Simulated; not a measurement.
Input file for the program: R-CCSD(T)/def2-SVPD on C2H4 (SMILES C=C) with ghost functions, monomers drawn apart or pushed together.

Input:
```yaml
crystal:
  periodic: [false, false, false]
  atoms:
    - {symbol: C, position_ang: [-0.44873378, 0.54752312, 5.66932117]}
    - {symbol: C, position_ang: [-0.60225488, -0.76103219, 5.52427305]}
    - {symbol: H, position_ang: [0.51623415, 0.98680389, 5.89064119]}
    - {symbol: H, position_ang: [-1.28076220, 1.23329987, 5.56590085]}
    - {symbol: H, position_ang: [-1.56625243, -1.20080427, 5.29939721]}
    - {symbol: H, position_ang: [0.23030228, -1.44670298, 5.62543675]}
basis:
  gaussian:
    orbitals: def2-SVPD
    ghost_atoms:
      - {symbol: Sb, position_ang: [0.61259536, -0.14056545, 0.64658477]}
      - {symbol: H, position_ang: [1.19548628, 0.48732085, -0.84521564]}
      - {symbol: H, position_ang: [1.97672594, 0.46651141, 1.48444945]}
      - {symbol: H, position_ang: [-0.28028033, 1.28752843, 0.95197356]}
magnetization: {spin_polarized: false}
correlation: {method: ccsd_t, electrons: outside_noble_gas}
scf: {lower_state_search: off}
```

Output:

```
WARN dft: RAYON_NUM_THREADS=1 ignored (pool sized by the plan → 1); use --threads N
Functional definition: HF
these checks for a lower state are left out or cut short: stability, starts, cluster_reference, orbital_swaps, neighbouring_geometries, increment
integrals: 0.23 GiB planned
1128 factors; integrals over basis functions are off by at most 8.9e-4 eV
mean field: 0.23 GiB planned
mean field evaluation 1: about -2120.7305 eV, gradient 2.0e1 eV
mean field evaluation 2: about -2120.7304 eV, gradient 2.0e1 eV
mean field evaluation 4: about -2121.9505 eV, gradient 1.8e0 eV
mean field evaluation 8: about -2121.9622 eV, gradient 1.1e-4 eV
mean field -2121.96220609 eV, -77.9806727560 hartree, gradient 2.9e-6 eV, S^2 0.000000; 0 other end points of the search recorded, 0 dependent functions left out
2 core orbitals not correlated
reference -2121.96220609 eV, -77.9806727560 hartree; 6, 6 occupied and 120, 120 virtual orbitals, 1128 factors
second order -7.79019918 eV of doubles, -0.00000000 eV of singles
coupled cluster: 0.67 GiB planned
cycle   1  -8.27925298 eV  change   -4.9e-1 eV  update   6.2e-2
cycle   2  -8.53202167 eV  change   -2.5e-1 eV  update   2.2e-2
cycle   3  -8.57147788 eV  change   -3.9e-2 eV  update   8.3e-3
cycle   4  -8.57250549 eV  change   -1.0e-3 eV  update   2.5e-3
cycle   5  -8.57249799 eV  change    7.5e-6 eV  update   5.3e-4
cycle   6  -8.57250264 eV  change   -4.6e-6 eV  update   1.4e-4
cycle   7  -8.57252725 eV  change   -2.5e-5 eV  update   3.3e-5
cycle   8  -8.57253525 eV  change   -8.0e-6 eV  update   1.1e-5
perturbative correction -0.30478016 eV, -0.0112004642 hartree
Total energy: -2130.83952149 eV, -78.3069080800 hartree
Checks for a lower state left out: stability, starts, cluster_reference, orbital_swaps, neighbouring_geometries, increment
```

The calculation finished and met its thresholds.

Cost: about 10 core-seconds (a rough figure).
